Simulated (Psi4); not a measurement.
# BH2Cl (SMILES [H]B([H])Cl) at DLPNO-CCSD(T0)/3-21G (density fitting, density fitting for correlation, pno convergence tight)

Aim: the energy difference between two shapes of BH2Cl at DLPNO-CCSD(T0)/3-21G (density fitting, density fitting for correlation, pno convergence tight), from 2 runs. 

Program for the calculation: Psi4 1.11.

1 further run of the same task is left out (set aside as unsound or not needed).

## (1) The structure to begin with

BH2Cl has 4 atoms, charge 0, and is taken as a singlet. As SMILES, `[H]B([H])Cl`. The shape is that of a GFN2-xTB optimisation.

Bond lengths: B1–Cl4 1.673 Å, B1–H2 1.172 Å, B1–H3 1.172 Å. Angles: H2–B1–Cl4 119.1°, H3–B1–Cl4 119.0°, H2–B1–H3 121.9°.

## (2) A single-point energy at DLPNO-CCSD(T0)/3-21G (density fitting, density fitting for correlation, pno convergence tight)

bclh2.xyz

```xyz
4
BClH2
B      0.069310     0.114420    -0.000410
H      1.240090     0.070720     0.015540
H     -0.512130     1.131590    -0.018950
Cl    -0.797280    -1.316740     0.003830
```

bclh2_ase.py

```python
import numpy as np
from ase.calculators.psi4 import Psi4
from ase.io import read

mol = read('bclh2.xyz')
calc = Psi4(atoms=mol, method='dlpno-ccsd(t0)', basis='3-21G', memory='1600MB', num_threads=1, charge=0, multiplicity=1, label='psi4-calc', reference='rhf')
calc.psi4.set_options({'scf_type': 'df', 'freeze_core': True, 'pno_convergence': 'tight'})
mol.calc = calc

print(f'energy: {mol.get_potential_energy():.6f} eV')
```

Command:

```console
$ python bclh2_ase.py
```

psi4-calc.dat:

```text
[...]
  Running in c1 symmetry.
[...]
  Nuclear repulsion =   38.958045577157094
[...]
  Multiplicity = 1
[...]
  Nalpha       = 12
  Nbeta        = 12
[...]
    Number of basis functions: 26
[...]
   @DF-RHF iter   1:  -482.99567631592487   -3.77668e-01   3.93174e-03 ADIIS/DIIS
[...]
    Orbital Energies [Eh]
    ---------------------
    Doubly Occupied:
       1A   -104.112651     2A    -10.512214     3A     -7.975398
       4A     -7.971800     5A     -7.970932     6A     -7.631996
       7A     -1.150127     8A     -0.714960     9A     -0.587574
      10A     -0.553052    11A     -0.500527    12A     -0.441068
[...]
  @DF-RHF Final Energy:  -483.00376013592160
   => Energetics <=
    Nuclear Repulsion Energy =             38.9580455771570939
    One-Electron Energy =                -743.6790141111222283
    Two-Electron Energy =                 221.7172083980435104
    Total Energy =                       -483.0037601359215955
[...]
 Multipole Moments:
 ------------------------------------------------------------------------------------
     Multipole            Electronic (a.u.)      Nuclear  (a.u.)        Total (a.u.)
 ------------------------------------------------------------------------------------
 L = 1.  Multiply by 2.5417464519 to convert [e a0] to [Debye]
 Dipole X            :         -1.0762992            1.3494151            0.2731159
 Dipole Y            :         -1.7777405            2.2287107            0.4509702
 Dipole Z            :          0.0049026           -0.0063272           -0.0014246
 Magnitude           :                                                    0.5272271
[...]
   * WARNING: This answer will likely vary from one obtained by a energy('dlpno-mp2') call
                due to lack of a semi-canonical MP2 prescreening step in DLPNO-MP2, as well
[...]
  @LCCSD iter  11:  -0.116599468771 -2.506e-07  6.771e-07  1.535e-07        0
[...]
```

Standard output:

```text
energy: -13146.435547 eV
```

Run time: 3.6 s. Hardware: 1 thread of AMD EPYC 7B13 (Zen 3), shared host; peak memory 0.2 GiB.

## (3) The distorted shape

job.dat

```
memory 1.6 GB

molecule {
  0 1
  B
  H 1 R2
  H 1 R3 2 A3
  Cl 1 R4 2 A4 3 D4

  R2 = 1.160694
  R3 = 1.205544
  A3 = 120.81567
  R4 = 1.649182
  A4 = 119.01453
  D4 = 176.60942
  units angstrom
  symmetry c1
}

set {
  reference rhf
  scf_type df
  freeze_core true
  pno_convergence tight
}

e, wfn = energy("dlpno-ccsd(t0)/3-21G", return_wfn=True)
```

Command:

```console
$ psi4 -i job.dat -o job.out -n 1
```

job.out:

```text
[...]
  Running in c1 symmetry.
[...]
  Nuclear repulsion =   39.324545706843558
[...]
  Multiplicity = 1
[...]
  Nalpha       = 12
  Nbeta        = 12
[...]
    Number of basis functions: 26
[...]
   @DF-RHF iter   1:  -482.99206708552379   -3.47539e-01   3.84454e-03 ADIIS/DIIS
[...]
    Orbital Energies [Eh]
    ---------------------
    Doubly Occupied:
       1A   -104.114438     2A    -10.514766     3A     -7.977981
       4A     -7.974261     5A     -7.973356     6A     -7.631166
       7A     -1.157606     8A     -0.712844     9A     -0.587234
      10A     -0.556126    11A     -0.504710    12A     -0.438634
[...]
  @DF-RHF Final Energy:  -482.99989862949883
   => Energetics <=
    Nuclear Repulsion Energy =             39.3245457068435584
    One-Electron Energy =                -744.3626424605002967
    Two-Electron Energy =                 222.0381981241579297
    Total Energy =                       -482.9998986294988299
[...]
 Multipole Moments:
 ------------------------------------------------------------------------------------
     Multipole            Electronic (a.u.)      Nuclear  (a.u.)        Total (a.u.)
 ------------------------------------------------------------------------------------
 L = 1.  Multiply by 2.5417464519 to convert [e a0] to [Debye]
 Dipole X            :          0.0360251           -0.0784456           -0.0424206
 Dipole Y            :         -1.8922088            2.2945447            0.4023359
 Dipole Z            :         -1.0020933            1.2447616            0.2426683
 Magnitude           :                                                    0.4717644
[...]
   * WARNING: This answer will likely vary from one obtained by a energy('dlpno-mp2') call
                due to lack of a semi-canonical MP2 prescreening step in DLPNO-MP2, as well
[...]
  @LCCSD iter  11:  -0.116853082517 -2.407e-07  6.911e-07  1.483e-07        0
[...]
```

Run time: 3.9 s. Hardware: 1 thread of AMD EPYC 7B13 (Zen 3), shared host; peak memory 0.2 GiB.

## (4) What came out

Level: DLPNO-CCSD(T0)/3-21G (density fitting, density fitting for correlation, pno convergence tight), 6 core orbitals frozen.

```
                                                    quantity          value
                                   first shape: total energy  -483.12260 Eh
            first shape: HOMO energy (Hartree–Fock orbitals)      -12.00 eV
            first shape: LUMO energy (Hartree–Fock orbitals)        2.03 eV
          first shape: HOMO–LUMO gap (Hartree–Fock orbitals)       14.03 eV
    first shape: correlation energy (6 core orbitals frozen)     -118.8 mEh
                                 first shape: (T) correction      -2.24 mEh
                                  first shape: T1 diagnostic          0.015
                               distorted shape: total energy  -483.11899 Eh
        distorted shape: HOMO energy (Hartree–Fock orbitals)      -11.94 eV
        distorted shape: LUMO energy (Hartree–Fock orbitals)        2.09 eV
      distorted shape: HOMO–LUMO gap (Hartree–Fock orbitals)       14.02 eV
distorted shape: correlation energy (6 core orbitals frozen)     -119.1 mEh
                             distorted shape: (T) correction      -2.23 mEh
                              distorted shape: T1 diagnostic          0.015
                      energy change with the atoms displaced       0.098 eV
```

In words: With the atoms displaced the energy rises by 0.10 eV (9.5 kJ/mol). The first shape isn't relaxed at this level, so the change isn't measured from a minimum. The triples (first shape) make up 1.9 % of the correlation energy. The triples (distorted shape) make up 1.9 % of the correlation energy.
